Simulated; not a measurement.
Spectroscopic constants of AlCl, closed-shell singlet (the spin of the measured ground state).

Constants: fifth-degree fit in 1/R to seven points, most abundant isotopes. In def2 and cc sets the state is the lowest found near the PBE0 minimum, followed along R. The singlet is held restricted. HF and MP2 rows in def2 and cc sets belong to the determinant that coupled cluster picked by its CCSD energy.

Correlated levels freeze the cores.

Codes used: unnamed code (Gaussian orbitals).

Energies at SCS-MP2/def2-TZVPP:

```
R (Å)       E (hartree)
--------  -------------
1.995814  -701.73309198
2.049465  -701.73733308
2.098823  -701.73937546
2.154620  -701.73996778
2.210417  -701.73911275
2.274798  -701.73673594
2.349910  -701.73256089
```

Question: With a reduced mass of 15.2301 u, find the minimum, the force constant and the constants.

Answer: A fifth-degree polynomial in 1/R puts the minimum at r_e = 2.1474 Å with force constant 208 N/m. Then ω_e = (1/2πc)√(k/μ) = 482 cm⁻¹ and B_e = h/(8π²cμr_e²) = 0.2400 cm⁻¹; the cubic and quartic terms give α_e = 0.0015 and ω_e x_e = 2.0 cm⁻¹.

The program is a code for electronic structure.
